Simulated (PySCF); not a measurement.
## Structure elucidation problem

An unknown has the formula C$_{5}$H$_{8}$. Its calculated NMR data are:

1H NMR (300 MHz, computed): δ 2.52 (sept of d, J = 7.3, 3.4 Hz, 1H), 1.47 (d, J = 3.4 Hz, 1H), 1.23 (d, J = 7.3 Hz, 6H).

13C{1H} NMR (computed): δ 94.6 (C), 74.6 (CH), 25.4 (CH3, 2C), 23.0 (CH).

[PySCF 2.14: GIAO PBE0/pcSseg-1 shieldings; geometry from GFN2-xTB; J: B3LYP/pcJ-1 (without the spin–dipole term); one averaged value for each set of equivalent atoms; no relativistic terms; gas phase; a single conformation]

Scale: 1H (31.72 ppm), 13C (186.93 ppm) against TMS (reference shieldings calculated alike).

Which candidate is it?
A. C#CC(C)C
B. C=C/C=C/C
C. CC1=C[C@@H]1C
D. C=C1CCC1
E. C=C1C[C@@H]1C

Answers

A. 

- The formula gives 2 degrees of unsaturation (no ring in the answer).
- 4 carbon signals for 5 carbons: some carbons are equivalent by symmetry or fast rotation.
- Carbon types of the structure: 1 × C, 2 × CH, 2 × CH3, which accounts for all hydrogens.
- δC 94.6: alkyne carbon; the triple bond shields along its axis, which puts it between sp3 and sp2 carbons.
- δC 74.6: terminal alkyne carbon; the triple bond shields along its axis, which puts it between sp3 and sp2 carbons.
- δC 25.4: methyl carbon; saturated and bonded to C and H only.
- δC 23.0: propargylic sp3 CH; aliphatic region, no heteroatom directly attached.
- δH 1.47: hydrogen on a terminal alkyne carbon; it lies on the axis of the triple bond, in its shielding cone.
- The protons at 2.52 and 1.23 share a coupling of 7.3 Hz (vicinal).

The others: C=C/C=C/C would give 5 carbon signals, not 4; C=C1C[C@@H]1C would give 5 carbon signals, not 4; C=C1CCC1 has carbons computed at 157.9, 114.7, 31.5, 15.8, with a different DEPT pattern; CC1=C[C@@H]1C would give 5 carbon signals, not 4.

Splittings below 1 Hz are ignored in the labels, and close J values are merged. Unscaled 3J(H,H) at this level run about 10 % above measured values. Shifts are as computed. Against solution values, carbons near 30 ppm lie about +3 ppm off and those near 130 ppm about +5 ppm. Of 1211 compounds with measured shifts, 218 miss one by over three times the rms of a fit or turn the order of signals round; such compounds aren't used in these exercises.

Wall time of the runs with 13 atoms in the input: PBE0/pcSseg-1 NMR shielding (5 runs), 8.3 to 14 s each; B3LYP/pcJ-1 indirect spin-spin coupling, 25 s. They ran on one thread (processor not recorded). This isn't a like-for-like benchmark.
